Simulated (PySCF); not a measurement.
Compound: C₃H₇OS (charge -1).
Atom-mapped SMILES: `[CH3:1][O:2][CH2:3][CH2:4][S-:5]` (hydrogens: H6, H7, H8 on C1; H9, H10 on C3; H11, H12 on C4)

The same species was optimised twice, with GFN2-xTB and with PBE0-D3(BJ)/def2-SVP (PySCF), and the same property calculations (PySCF, gas phase) were run on both structures.

| coordinate | GFN2-xTB | PBE0-D3(BJ)/def2-SVP | change |
| --- | --- | --- | --- |
| C1–H8 (Å) | 1.100 | 1.114 | +0.014 |
| C4–H11 (Å) | 1.100 | 1.114 | +0.014 |
| C1–H6 (Å) | 1.091 | 1.105 | +0.014 |
| C4–H12 (Å) | 1.098 | 1.112 | +0.014 |
| C1–O2 (Å) | 1.413 | 1.401 | -0.012 |
| C1–H7 (Å) | 1.096 | 1.108 | +0.012 |
| C3–H9 (Å) | 1.099 | 1.110 | +0.011 |
| C3–H10 (Å) | 1.101 | 1.111 | +0.010 |
| O2–C3 (Å) | 1.416 | 1.410 | -0.006 |
| C4–S5 (Å) | 1.811 | 1.816 | +0.005 |
| C3–C4 (Å) | 1.531 | 1.527 | -0.004 |
| H11–C4–H12 (°) | 108.0 | 104.9 | -3.1 |
| S5–C4–H12 (°) | 109.6 | 112.6 | +3.0 |
| C3–C4–H12 (°) | 108.9 | 105.9 | -3.0 |
| S5–C4–H11 (°) | 108.1 | 110.8 | +2.7 |
| C3–C4–H11 (°) | 108.0 | 105.4 | -2.6 |
| C1–O2–C3 (°) | 112.3 | 114.7 | +2.4 |
| C3–C4–S5 (°) | 114.1 | 116.3 | +2.2 |
| H6–C1–H8 (°) | 109.5 | 107.9 | -1.6 |
| C1–O2–C3–C4 (°) | 69 | 76 | +7 |
| O2–C3–C4–S5 (°) | -86 | -78 | +8 |

Rotational constants: A = 6998, B = 2546, C = 2020 MHz (GFN2-xTB) against A = 6841, B = 2503, C = 1966 MHz (PBE0-D3(BJ)/def2-SVP). Point groups within 0.08 Å: C1 and C1.

On the GFN2-xTB structure: C1s of C1 (eV) 287.22 [delta-SCF UKS SCAN, pcX-2 on the ionised atom, pcseg-1 elsewhere, spin-free X2C]; O1s of O2 (eV) 533.86 [delta-SCF UKS SCAN, pcX-2 on the ionised atom, pcseg-1 elsewhere, spin-free X2C]; C1s of C3 (eV) 287.27 [delta-SCF UKS SCAN, pcX-2 on the ionised atom, pcseg-1 elsewhere, spin-free X2C]; C1s of C4 (eV) 285.66 [delta-SCF UKS SCAN, pcX-2 on the ionised atom, pcseg-1 elsewhere, spin-free X2C]; S1s of S5 (eV) 2468.72 [delta-SCF UKS SCAN, pcX-2 on the ionised atom, pcseg-1 elsewhere, spin-free X2C]; S2p of S5 (eV) 161.27 [delta-SCF UKS SCAN, pcX-2 on the ionised atom, pcseg-1 elsewhere, spin-free X2C].

Problem. What do these properties become on the PBE0-D3(BJ)/def2-SVP structure?

Solution. 
```tsv
property	level	on GFN2-xTB	on PBE0-D3(BJ)/def2-SVP	change
C1s of C1 (eV)	delta-SCF UKS SCAN, pcX-2 on the ionised atom, pcseg-1 elsewhere, spin-free X2C	287.22	287.48	+0.26
O1s of O2 (eV)	delta-SCF UKS SCAN, pcX-2 on the ionised atom, pcseg-1 elsewhere, spin-free X2C	533.86	533.96	+0.10
C1s of C3 (eV)	delta-SCF UKS SCAN, pcX-2 on the ionised atom, pcseg-1 elsewhere, spin-free X2C	287.27	287.35	+0.08
C1s of C4 (eV)	delta-SCF UKS SCAN, pcX-2 on the ionised atom, pcseg-1 elsewhere, spin-free X2C	285.66	285.72	+0.06
S1s of S5 (eV)	delta-SCF UKS SCAN, pcX-2 on the ionised atom, pcseg-1 elsewhere, spin-free X2C	2468.72	2468.80	+0.08
S2p of S5 (eV)	delta-SCF UKS SCAN, pcX-2 on the ionised atom, pcseg-1 elsewhere, spin-free X2C	161.27	161.34	+0.07
```

The heavy atoms differ by 0.077 Å rms after alignment. Among all bonds C1–H6, C1–H8, C4–H11 and C4–H12 change most and about equally (+0.014 Å). Changes are differences of the printed values. Neither structure is proved a minimum here. Isolated species at its PBE0-D3(BJ)/def2-SVP geometry (one conformer only).

Shape of the structure used: `[CH3:1][O:2][CH2:3][CH2:4][S-:5]`: C1–O2–C3–C4 76°, O2–C3–C4–S5 -78°.

Cost: 3 timed runs behind this (inputs of 12 atoms) needed 31 to 42 s of wall time each, on one thread (processor not recorded). Of these: PBE0-D3(BJ)/def2-SVP geometry optimisation, 31 s.
